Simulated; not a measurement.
**CH5FSi: reaction (carbenoid-insertion)**

How high is the barrier for the reaction (carbenoid-insertion)? Relax the two ends, then run a nudged elastic band between them. Meant to form: Si1–H3, Si1–F4; to break: H3–F4. The start is a guess near the saddle point, from which both ends are pulled out.

All numbers below are computed with an electronic-structure code (UKS BLYP-D4/def2-mTZVP).

## (1) Starting point

Bond lengths: Si1–C2 1.901 Å, Si1–H3 1.558 Å, Si1–H5 1.465 Å, C2–H6 1.087 Å, C2–H7 1.088 Å, C2–H8 1.090 Å. Angles: Si1–C2–H6 111.2°, Si1–C2–H7 110.1°, Si1–C2–H8 112.6°, H6–C2–H7 107.2°, H6–C2–H8 107.7°, H7–C2–H8 107.8°, C2–Si1–H3 128.0°, C2–Si1–H5 105.7°, H3–Si1–H5 115.0°.

Structure file:

```xyz
8

Si   -0.8599   -0.0110   -0.1632
C     0.8572   -0.6888    0.2908
H    -1.2497    0.8681   -1.3895
F    -0.9050    1.9640   -0.9826
H    -1.4786    0.3862    1.1045
H     1.5513   -0.5923   -0.5407
H     0.7900   -1.7479    0.5327
H     1.2948   -0.1781    1.1480
```

## (2) Pulling towards end A

Springs on the bonds that form and break draw the guess towards this end; the thresholds are loose.

File input.yaml:

```yaml
crystal:
  periodic: [false, false, false]
  atoms:
    - { symbol: Si, position_ang: [-0.8599, -0.011, -0.1632] }
    - { symbol: C, position_ang: [0.8572, -0.6888, 0.2908] }
    - { symbol: H, position_ang: [-1.2497, 0.8681, -1.3895] }
    - { symbol: F, position_ang: [-0.905, 1.964, -0.9826] }
    - { symbol: H, position_ang: [-1.4786, 0.3862, 1.1045] }
    - { symbol: H, position_ang: [1.5513, -0.5923, -0.5407] }
    - { symbol: H, position_ang: [0.79, -1.7479, 0.5327] }
    - { symbol: H, position_ang: [1.2948, -0.1781, 1.148] }
magnetization:
  spin_polarized: true
basis:
  gaussian: { orbitals: def2-mTZVP }
hamiltonian:
  xc: blyp
  dispersion: d4
relax:
  f_tol: 0.15
  max_steps: 25
  restrain:
    - { distance: [0, 2], at: 2.72, k: 30.0 }
    - { distance: [0, 3], at: 2.98, k: 30.0 }
    - { distance: [2, 3], at: 0.88, k: 30.0 }
```

The run is started by

```sh
$ dft run input.yaml --threads 2 --pin off --max-ram 3072MiB --backend cpu --events-out ev --progress --plain --runs-dir out
```

The log of the run:

```text
Warning: RAYON_NUM_THREADS=2 ignored (pool sized by the plan → 2); use --threads N
The last accepted step is kept in <dir> (removed where the run ends without a failure and the disk answers)
Engine: dft, aarch64-unknown-linux-gnu
Functional definition: BLYP
  parameter beta = 0.0042
  parameter a = 0.04918
  parameter b = 0.132
  parameter c = 0.2533
  parameter d = 0.349
  exchange = b88_x(beta = beta)
  correlation = lyp_c(a = a, b = b, c = c, d = d)
761 factors; their error is unknown
mean field evaluation 1: about -11700.3683 eV, gradient 5.2e1 eV
mean field evaluation 2: about -11654.9377 eV, gradient 1.2e2 eV
mean field evaluation 4: about -11711.2421 eV, gradient 8.9e0 eV
mean field evaluation 8: about -11711.6044 eV, gradient 2.7e-1 eV
mean field evaluation 16: about -11711.5703 eV, gradient 3.2e-4 eV
mean field -11711.57031025 eV, -430.3922705142 hartree, gradient 1.6e-5 eV, S^2 0.000000; 0 other end points of the search recorded, 0 dependent functions left out
the calculation of the forces begins
reference -11711.57063316 eV, -430.3922823811 hartree; 17, 17 occupied and 58, 58 virtual orbitals, 761 factors
relax step   1: F+E_penalty+E_count = -11711.81378004 eV  Δ(F+E_penalty+E_count) = +0.000e0 eV  max|allowed force component| = 1.071e0 eV/Å  E_restraint = 32.57810898 eV  max|allowed force component, restraints' pulls added| = 4.325e1 eV/Å  Δτ_max = 0.0000 Å  (32 SCF iters, accepted)
  distance Si 0 - H 2 = 1.5584 Å
  distance Si 0 - F 3 = 2.1387 Å
  distance H 2 - F 3 = 1.2188 Å
these checks for a lower state are left out or cut short: starts, cluster_reference, orbital_swaps, neighbouring_geometries, increment
761 factors; their error is unknown
mean field -11711.32070998 eV, -430.3830978735 hartree, gradient 9.0e-6 eV, S^2 0.000000; 0 other end points of the search recorded, 0 dependent functions left out
the calculation of the forces begins
reference -11711.32103280 eV, -430.3831097370 hartree; 17, 17 occupied and 58, 58 virtual orbitals, 761 factors
relax step   2: F+E_penalty+E_count = -11711.57138936 eV  Δ(F+E_penalty+E_count) = +2.424e-1 eV  max|allowed force component| = 2.734e0 eV/Å  E_restraint = 17.26391945 eV  max|allowed force component, restraints' pulls added| = 3.085e1 eV/Å  Δτ_max = 0.1918 Å  (39 SCF iters, accepted)
  distance Si 0 - H 2 = 1.8788 Å
  distance Si 0 - F 3 = 2.3860 Å
  distance H 2 - F 3 = 1.1807 Å
these checks for a lower state are left out or cut short: starts, cluster_reference, orbital_swaps, neighbouring_geometries, increment
761 factors; their error is unknown
mean field evaluation 32: about -11711.0750 eV, gradient 1.6e-4 eV
mean field -11711.07500681 eV, -430.3740684483 hartree, gradient 7.8e-6 eV, S^2 0.000000; 0 other end points of the search recorded, 0 dependent functions left out
the calculation of the forces begins
reference -11711.07532773 eV, -430.3740802422 hartree; 17, 17 occupied and 58, 58 virtual orbitals, 761 factors
relax step   3: F+E_penalty+E_count = -11711.32465674 eV  Δ(F+E_penalty+E_count) = +2.467e-1 eV  max|allowed force component| = 3.340e0 eV/Å  E_restraint = 6.42272510 eV  max|allowed force component, restraints' pulls added| = 1.905e1 eV/Å  Δτ_max = 0.1949 Å  (38 SCF iters, accepted)
  distance Si 0 - H 2 = 2.2002 Å
  distance Si 0 - F 3 = 2.6334 Å
  distance H 2 - F 3 = 1.0745 Å
these checks for a lower state are left out or cut short: starts, cluster_reference, orbital_swaps, neighbouring_geometries, increment
761 factors; their error is unknown
mean field -11711.16870807 eV, -430.3775119064 hartree, gradient 6.2e-6 eV, S^2 0.000000; 0 other end points of the search recorded, 0 dependent functions left out
the calculation of the forces begins
reference -11711.16903017 eV, -430.3775237434 hartree; 17, 17 occupied and 58, 58 virtual orbitals, 761 factors
relax step   4: F+E_penalty+E_count = -11711.41113277 eV  Δ(F+E_penalty+E_count) = -8.648e-2 eV  max|allowed force component| = 2.571e0 eV/Å  E_restraint = 0.79836614 eV  max|allowed force component, restraints' pulls added| = 7.183e0 eV/Å  Δτ_max = 0.1947 Å  (39 SCF iters, accepted)
  distance Si 0 - H 2 = 2.5225 Å
  distance Si 0 - F 3 = 2.8654 Å
  distance H 2 - F 3 = 0.9131 Å
these checks for a lower state are left out or cut short: starts, cluster_reference, orbital_swaps, neighbouring_geometries, increment
761 factors; their error is unknown
mean field -11711.45496600 eV, -430.3880316912 hartree, gradient 1.3e-5 eV, S^2 0.000000; 0 other end points of the search recorded, 0 dependent functions left out
the calculation of the forces begins
reference -11711.45529192 eV, -430.3880436686 hartree; 17, 17 occupied and 58, 58 virtual orbitals, 761 factors
relax step   5: F+E_penalty+E_count = -11711.69108636 eV  Δ(F+E_penalty+E_count) = -2.800e-1 eV  max|allowed force component| = 1.573e0 eV/Å  E_restraint = 0.08800111 eV  max|allowed force component, restraints' pulls added| = 2.472e0 eV/Å  Δτ_max = 0.1946 Å  (32 SCF iters, accepted)
  distance Si 0 - H 2 = 2.7026 Å
  distance Si 0 - F 3 = 2.9939 Å
  distance H 2 - F 3 = 0.9533 Å
these checks for a lower state are left out or cut short: starts, cluster_reference, orbital_swaps, neighbouring_geometries, increment
761 factors; their error is unknown
mean field -11711.65634655 eV, -430.3954322898 hartree, gradient 1.5e-5 eV, S^2 0.000000; 0 other end points of the search recorded, 0 dependent functions left out
the calculation of the forces begins
reference -11711.65667552 eV, -430.3954443794 hartree; 17, 17 occupied and 58, 58 virtual orbitals, 761 factors
relax step   6: F+E_penalty+E_count = -11711.89238765 eV  Δ(F+E_penalty+E_count) = -2.013e-1 eV  max|allowed force component| = 1.355e0 eV/Å  E_restraint = 0.01835294 eV  max|allowed force component, restraints' pulls added| = 6.580e-1 eV/Å  Δτ_max = 0.1949 Å  (37 SCF iters, accepted)
  distance Si 0 - H 2 = 2.7190 Å
  distance Si 0 - F 3 = 2.9768 Å
  distance H 2 - F 3 = 0.9148 Å
these checks for a lower state are left out or cut short: starts, cluster_reference, orbital_swaps, neighbouring_geometries, increment
761 factors; their error is unknown
mean field evaluation 64: about -11711.7548 eV, gradient 1.6e-3 eV
mean field -11711.75475541 eV, -430.3990487487 hartree, gradient 1.8e-5 eV, S^2 0.000000; 0 other end points of the search recorded, 0 dependent functions left out
the calculation of the forces begins
reference -11711.75509209 eV, -430.3990611216 hartree; 17, 17 occupied and 58, 58 virtual orbitals, 761 factors
relax step   7: F+E_penalty+E_count = -11711.98773350 eV  Δ(F+E_penalty+E_count) = -9.535e-2 eV  max|allowed force component| = 8.848e-1 eV/Å  E_restraint = 0.03376862 eV  max|allowed force component, restraints' pulls added| = 2.220e-1 eV/Å  Δτ_max = 0.2000 Å  (37 SCF iters, accepted)
  distance Si 0 - H 2 = 2.7178 Å
  distance Si 0 - F 3 = 2.9719 Å
  distance H 2 - F 3 = 0.9267 Å
these checks for a lower state are left out or cut short: starts, cluster_reference, orbital_swaps, neighbouring_geometries, increment
761 factors; their error is unknown
mean field -11711.78004354 eV, -430.3999780704 hartree, gradient 1.6e-5 eV, S^2 0.000000; 0 other end points of the search recorded, 0 dependent functions left out
the calculation of the forces begins
reference -11711.78038330 eV, -430.3999905565 hartree; 17, 17 occupied and 58, 58 virtual orbitals, 761 factors
relax step   8: F+E_penalty+E_count = -11712.01176679 eV  Δ(F+E_penalty+E_count) = -2.403e-2 eV  max|allowed force component| = 9.521e-1 eV/Å  E_restraint = 0.03371348 eV  max|allowed force component, restraints' pulls added| = 2.551e-1 eV/Å  Δτ_max = 0.2000 Å  (36 SCF iters, accepted)
  distance Si 0 - H 2 = 2.7160 Å
  distance Si 0 - F 3 = 2.9804 Å
  distance H 2 - F 3 = 0.9272 Å
these checks for a lower state are left out or cut short: starts, cluster_reference, orbital_swaps, neighbouring_geometries, increment
761 factors; their error is unknown
mean field -11711.77380436 eV, -430.3997487850 hartree, gradient 1.2e-5 eV, S^2 0.000000; 0 other end points of the search recorded, 0 dependent functions left out
the calculation of the forces begins
reference -11711.77414234 eV, -430.3997612055 hartree; 17, 17 occupied and 58, 58 virtual orbitals, 761 factors
relax step   9: F+E_penalty+E_count = -11712.00558651 eV  Δ(F+E_penalty+E_count) = +6.180e-3 eV  max|allowed force component| = 1.029e0 eV/Å  E_restraint = 0.03061046 eV  max|allowed force component, restraints' pulls added| = 4.048e-1 eV/Å  Δτ_max = 0.1196 Å  (32 SCF iters, rejected (line search))
  distance Si 0 - H 2 = 2.7169 Å
  distance Si 0 - F 3 = 2.9791 Å
  distance H 2 - F 3 = 0.9251 Å
these checks for a lower state are left out or cut short: starts, cluster_reference, orbital_swaps, neighbouring_geometries, increment
761 factors; their error is unknown
mean field -11711.79200193 eV, -430.4004175333 hartree, gradient 2.7e-5 eV, S^2 0.000000; 0 other end points of the search recorded, 0 dependent functions left out
the calculation of the forces begins
reference -11711.79234144 eV, -430.4004300100 hartree; 17, 17 occupied and 58, 58 virtual orbitals, 761 factors
relax step  10: F+E_penalty+E_count = -11712.02384960 eV  Δ(F+E_penalty+E_count) = -1.208e-2 eV  max|allowed force component| = 9.171e-1 eV/Å  E_restraint = 0.03413404 eV  max|allowed force component, restraints' pulls added| = 1.699e-1 eV/Å  Δτ_max = 0.0583 Å  (32 SCF iters, accepted)
  distance Si 0 - H 2 = 2.7173 Å
  distance Si 0 - F 3 = 2.9796 Å
  distance H 2 - F 3 = 0.9276 Å
these checks for a lower state are left out or cut short: starts, cluster_reference, orbital_swaps, neighbouring_geometries, increment
761 factors; their error is unknown
mean field -11711.79014531 eV, -430.4003493037 hartree, gradient 2.0e-5 eV, S^2 0.000000; 0 other end points of the search recorded, 0 dependent functions left out
the calculation of the forces begins
reference -11711.79048339 eV, -430.4003617279 hartree; 17, 17 occupied and 58, 58 virtual orbitals, 761 factors
relax step  11: F+E_penalty+E_count = -11712.02289055 eV  Δ(F+E_penalty+E_count) = +9.591e-4 eV  max|allowed force component| = 9.834e-1 eV/Å  E_restraint = 0.03115869 eV  max|allowed force component, restraints' pulls added| = 1.023e-1 eV/Å  Δτ_max = 0.1000 Å  (32 SCF iters, accepted)
  distance Si 0 - H 2 = 2.7183 Å
  distance Si 0 - F 3 = 2.9791 Å
  distance H 2 - F 3 = 0.9255 Å
761 factors; their error is unknown
mean field evaluation 96: about -11711.8262 eV, gradient 2.2e-1 eV
mean field -11711.79014531 eV, -430.4003493037 hartree, gradient 2.4e-5 eV, S^2 0.000000; 2 other end points of the search recorded, 0 dependent functions left out
the calculation of the forces begins
reference -11711.79048339 eV, -430.4003617279 hartree; 17, 17 occupied and 58, 58 virtual orbitals, 761 factors
Total energy: -11712.02322863 eV, -430.4089149577 hartree
Atom 0 at    -0.962437    -0.423277    -0.036588 Å, force    -0.003019     0.125696    -0.147243 eV/Å
Atom 1 at     0.882326    -0.762062     0.352000 Å, force     0.027761    -0.028906     0.010104 eV/Å
Atom 2 at    -1.394368     1.611877    -1.786076 Å, force    -0.664886    -0.983417    -0.607344 eV/Å
Atom 3 at    -0.925498     2.262783    -1.324451 Å, force     0.673731     0.876544     0.679698 eV/Å
Atom 4 at    -1.370023    -0.122303     1.408880 Å, force    -0.020374    -0.002154     0.058325 eV/Å
Atom 5 at     1.502424    -0.905482    -0.541875 Å, force    -0.024480    -0.000935     0.017582 eV/Å
Atom 6 at     0.937796    -1.690741     0.953277 Å, force     0.027151     0.054551     0.000237 eV/Å
Atom 7 at     1.329879     0.029405     0.974834 Å, force    -0.015884    -0.041379    -0.011359 eV/Å
Dipole moment:     0.022449    -0.292984    -0.067391 e Å
```

Run time: 19 s. Hardware: 2 threads of Arm Neoverse V1, shared host; peak memory 0.16 GiB.

Relaxation path:

```tsv
step	energy from step 1 (eV)	largest force component (eV/Å)
1	0.0000	1.0712
2	0.2424	2.7339
3	0.4891	3.3399
4	0.4026	2.5709
5	0.1227	1.5726
6	-0.0786	1.3546
7	-0.1740	0.8848
8	-0.1980	0.9521
9x	-0.1918	1.0287
10	-0.2101	0.9171
11	-0.2091	0.9834
```

Step 1 is the start. 1 step was tried and not accepted (marked x). Energies and forces in the table leave out the springs, which the log lists apart; the run stops on the force with the springs' pull added.

After: Bond lengths: Si1–C2 1.915 Å, H3–F4 0.926 Å, Si1–H5 1.532 Å, C2–H6 1.097 Å, C2–H7 1.108 Å, C2–H8 1.102 Å. Angles: Si1–C2–H6 113.7°, Si1–C2–H7 107.9°, Si1–C2–H8 112.3°, H6–C2–H7 107.7°, H6–C2–H8 108.9°, H7–C2–H8 106.0°, C2–Si1–H5 95.7°.

Pairs that crossed the distance rule for bonds on the way: came closer H3–F4; moved apart Si1–H3.

## (3) Relaxing end A

It starts where the restrained run ended.

File input.yaml:

```yaml
crystal:
  periodic: [false, false, false]
  atoms:
    - { symbol: Si, position_ang: [-0.962437, -0.423277, -0.036588] }
    - { symbol: C, position_ang: [0.882326, -0.762062, 0.352] }
    - { symbol: H, position_ang: [-1.394368, 1.611877, -1.786076] }
    - { symbol: F, position_ang: [-0.925498, 2.262783, -1.324451] }
    - { symbol: H, position_ang: [-1.370023, -0.122303, 1.40888] }
    - { symbol: H, position_ang: [1.502424, -0.905482, -0.541875] }
    - { symbol: H, position_ang: [0.937796, -1.690741, 0.953277] }
    - { symbol: H, position_ang: [1.329879, 0.029405, 0.974834] }
magnetization:
  spin_polarized: true
basis:
  gaussian: { orbitals: def2-mTZVP }
hamiltonian:
  xc: blyp
  dispersion: d4
relax:
  f_tol: 0.03
  max_steps: 50
```

The run is started by

```sh
$ dft run input.yaml --threads 2 --pin off --max-ram 3072MiB --backend cpu --events-out ev --progress --plain --runs-dir out
```

The log of the run (excerpt; [...] marks lines left out):

```text
Warning: RAYON_NUM_THREADS=2 ignored (pool sized by the plan → 2); use --threads N
[...]
Functional definition: BLYP
[...]
761 factors; their error is unknown
[...]
mean field -11711.79013935 eV, -430.4003490847 hartree, gradient 2.2e-5 eV, S^2 0.000000; 1 other end points of the search recorded, 0 dependent functions left out
[...]
reference -11711.79047494 eV, -430.4003614173 hartree; 17, 17 occupied and 58, 58 virtual orbitals, 761 factors
[...]
relax step  12: F+E_penalty+E_count = -11712.11670460 eV  Δ(F+E_penalty+E_count) = -3.948e-3 eV  max|allowed force component| = 9.141e-1 eV/Å  Δτ_max = 0.1481 Å  (32 SCF iters, accepted)
[...]
relax step  13: F+E_penalty+E_count = -11712.13954659 eV  Δ(F+E_penalty+E_count) = -2.284e-2 eV  max|allowed force component| = 4.277e-1 eV/Å  Δτ_max = 0.2000 Å  (32 SCF iters, accepted)
[...]
761 factors; their error is unknown
```

## (4) The log goes on: end point A relaxed

The log, continued (excerpt; [...] marks lines left out):

```text
mean field -11711.92897838 eV, -430.4054513248 hartree, gradient 1.5e-5 eV, S^2 0.000000; 0 other end points of the search recorded, 0 dependent functions left out
[...]
reference -11711.92930941 eV, -430.4054634901 hartree; 17, 17 occupied and 58, 58 virtual orbitals, 761 factors
[...]
Atom 4 at    -1.338185    -0.243384     1.495777 Å, force    -0.000294    -0.000930     0.003013 eV/Å
Atom 5 at     1.656869    -0.700840    -0.404289 Å, force    -0.001001     0.001037     0.001993 eV/Å
Atom 6 at     0.711338    -1.884027     0.545194 Å, force     0.003567    -0.003847    -0.001610 eV/Å
Atom 7 at     1.453702    -0.521582     1.360377 Å, force     0.005891    -0.002394     0.001430 eV/Å
Dipole moment:     0.358026    -0.584547     0.573270 e Å
```

Run time: 34 s. Hardware: 2 threads of Arm Neoverse V1, shared host; peak memory 0.16 GiB.

The steps of the relaxation:

```tsv
step	energy from step 1 (eV)	largest force component (eV/Å)
1	0.0000	0.9834
2	-0.0446	0.3571
3	-0.0519	0.3418
4	-0.0549	0.3016
5	-0.0587	0.2883
6	-0.0621	0.2525
7	-0.0711	0.1068
8x	-0.0668	0.7407
9	-0.0741	0.2888
10	-0.0845	0.2576
11	-0.0899	0.7263
12	-0.0938	0.9141
13	-0.1167	0.4277
14	-0.1314	0.2117
15	-0.1358	0.0432
16	-0.1359	0.1790
17	-0.1368	0.0658
18	-0.1377	0.0188
19	-0.1378	0.0660
20	-0.1381	0.0585
21	-0.1383	0.0090
```

Step 1 is the start. 1 step was tried and not accepted (marked x).

After: Bond lengths: Si1–C2 1.905 Å, H3–F4 0.967 Å, Si1–H5 1.529 Å, C2–H6 1.096 Å, C2–H7 1.103 Å, C2–H8 1.104 Å. Angles: Si1–C2–H6 113.7°, Si1–C2–H7 110.7°, Si1–C2–H8 109.8°, H6–C2–H7 108.8°, H6–C2–H8 108.5°, H7–C2–H8 105.1°, C2–Si1–H5 97.2°.

(Part 1 of 4 ends here.)
